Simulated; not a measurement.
Reaction: CHN (formonitrile, SMILES C#N) → CN (SMILES N#[C], doublet) + H (doublet) (the C-H bond breaks)
Each species at its own B3LYP-D3(BJ)/def2-TZVP minimum.

Total energies in hartree. UHF or UKS for unpaired electrons; spin-orbit terms are left out. Cores are frozen in correlated methods. No relativity. Where a partner has so few electrons that a lower coupled-cluster level is exact, that level stands in. The UHF reference of CN ([C]#N, doublet) is spin-contaminated (<S^2> up to 0.37 over the pure value in the sets run).

```tsv
species	HF/cc-pVTZ	CCSD(T)/cc-pVTZ	HF/cc-pVQZ	CCSD(T)/cc-pVQZ	CCSDT(Q)/cc-pVQZ
1: CHN (formonitrile, SMILES C#N)	-92.90894	-93.27480	-92.91529	-93.30107	-93.30243
2: CN (SMILES [C]#N, doublet)	-92.23520	-92.56541	-92.24165	-92.58980	-92.59427
3: H (doublet)	-0.49981	-0.49981	-0.49995	-0.49995	-0.49995
```

**Question.** Work out the bond dissociation energy (enthalpy at 298 K, B3LYP-D3(BJ) rigid-rotor harmonic-oscillator terms) in kJ/mol: take Hartree-Fock from cc-pVQZ, extrapolate the CCSD(T) correlation energy as X^-3 (X = 3, 4), and add CCSDT(Q) - CCSD(T) in cc-pVQZ. The further terms named in the bracket sum to -0.00927 hartree. 1 hartree = 2625.5 kJ/mol.

**Answer.** 
Species 1: correlation (64·(-0.38578) - 27·(-0.36586))/37 = -0.40032; step -0.00136; E1 = -92.91529 + (-0.40032) + (-0.00136) = -93.31697
Species 2: correlation (64·(-0.34815) - 27·(-0.33021))/37 = -0.36124; step -0.00447; E2 = -92.24165 + (-0.36124) + (-0.00447) = -92.60736
Species 3: correlation (64·(0.00000) - 27·(0.00000))/37 = 0.00000; step +0.00000; E3 = -0.49995 + (0.00000) + (+0.00000) = -0.49995
-1·E1 +1·E2 +1·E3 -0.00927 = 0.20039 hartree = 526.1 kJ/mol.
